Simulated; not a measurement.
Breaking the N1–H2 bond in NH (multiplicity 3 held). Energies count from the point at 1.042 Å.


R- and RO- levels are restricted; in cc, def2 and unpolarised 6-31G sets they are followed outwards from rest. U- levels take the lowest unrestricted solution at each point, which mixes spins at long bonds. Active spaces are followed from rest. Levels need not reach the same state.

Cores are frozen in the correlated methods.

Run with an electronic-structure code (Gaussian basis) for Hartree–Fock, density functionals and correlated methods. Values without a source in brackets are computed.

Q: One of these levels gives 70.74 kcal/mol for the energy at R = 4.168 Å. Which?
A) CASSCF(6,5)/cc-pVDZ
B) U-SCS-MP2/cc-pVDZ
C) RO-MP2/cc-pVDZ

A: B, U-SCS-MP2/cc-pVDZ. The others give 94.77 (RO-MP2/cc-pVDZ), 61.46 (CASSCF(6,5)/cc-pVDZ)

Doubts at one or more of the structures used: a restricted determinant that unrestricted orbitals would lower (RO-MP2/cc-pVDZ); a spin-contaminated determinant (U-SCS-MP2/cc-pVDZ).

The program is a first-principles code.
